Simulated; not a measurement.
Input (CCSD(T)/aug-cc-pVDZ):

Input:
```yaml
crystal:
  periodic: [false, false, false]
  atoms:
    - {symbol: H, position_ang: [-0.00000000, -0.00000000, -1.53619030]}
    - {symbol: C, position_ang: [-0.00000000, -0.00000000, -0.47198407]}
    - {symbol: C, position_ang: [0.00000000, 0.00000000, 0.72801579]}
basis:
  gaussian:
    orbitals: aug-cc-pVDZ
magnetization: {spin_polarized: true, initial_magnetization: 1}
correlation: {method: ccsd_t, electrons: outside_noble_gas}
output: {forces: true}
```

Output:

```
Functional definition: HF
integrals: 0.04 GiB planned
565 factors; integrals over basis functions are off by at most 1.1e-3 eV
mean field: 0.09 GiB planned
mean field evaluation 1: about -2070.1693 eV, gradient 1.5e1 eV
mean field evaluation 2: about -2070.1696 eV, gradient 1.5e1 eV
mean field evaluation 4: about -2071.9719 eV, gradient 3.3e0 eV
mean field evaluation 8: about -2072.3168 eV, gradient 8.0e-1 eV
mean field evaluation 16: about -2071.6405 eV, gradient 7.1e0 eV
mean field evaluation 32: about -2071.8894 eV, gradient 2.5e-2 eV
mean field evaluation 64: about -2071.8724 eV, gradient 1.9e-2 eV
mean field evaluation 96: about -2072.3834 eV, gradient 4.2e-3 eV
mean field -2072.38338545 eV, -76.1586847032 hartree, gradient 6.2e-6 eV, S^2 1.100801; 4 other end points of the search recorded, 0 dependent functions left out
determinant -2072.38338545 eV, -76.1586847032 hartree, with singles and doubles -2078.81799125 eV, -76.3951521050 hartree
determinant -2071.88944515 eV, -76.1405327323 hartree, with singles and doubles -2078.20992171 eV, -76.3728059616 hartree
determinant -2071.87242967 eV, -76.1399074249 hartree, with singles and doubles -2078.12434657 eV, -76.3696611333 hartree
determinant -2071.84685936 eV, -76.1389677333 hartree, with singles and doubles -2078.57748296 eV, -76.3863135882 hartree
determinant -2072.38338545 eV, -76.1586847032 hartree, with singles and doubles -2078.84147437 eV, -76.3960150936 hartree
determinant -2071.84685936 eV, -76.1389677333 hartree, with singles and doubles -2078.82230523 eV, -76.3953106407 hartree
2 core orbitals not correlated
reference -2072.38338545 eV, -76.1586847032 hartree; 5, 4 occupied and 48, 49 virtual orbitals, 565 factors
densities: 0.22 GiB planned
second order -5.49938343 eV of doubles, -0.00000000 eV of singles
coupled cluster: 0.17 GiB planned
cycle   1  -6.45808993 eV  change   -1.0e-6 eV  update   1.5e-6
cycle   2  -6.45809040 eV  change   -4.7e-7 eV  update   9.9e-7
coupled cluster: 0.17 GiB planned
perturbative correction -0.29236319 eV, -0.0107441490 hartree
the calculation of the forces begins
mean field evaluation 128: about -2072.3832 eV, gradient 4.1e-3 eV
Total energy: -2079.13383903 eV, -76.4067592970 hartree
Atom 0 at    -0.000000    -0.000000    -1.536190 Å, force     0.000003    -0.000000    -0.598661 eV/Å
Atom 1 at    -0.000000    -0.000000    -0.471984 Å, force    -0.000004     0.000000    -2.860713 eV/Å
Atom 2 at     0.000000     0.000000     0.728016 Å, force     0.000002     0.000000     3.459373 eV/Å
Dipole moment:    -0.000001     0.000000    -0.155372 e Å
```

It need not be the lowest isomer of its formula.

The determinant is spin-contaminated: <S^2> is 1.10 against 0.75 for a pure state.
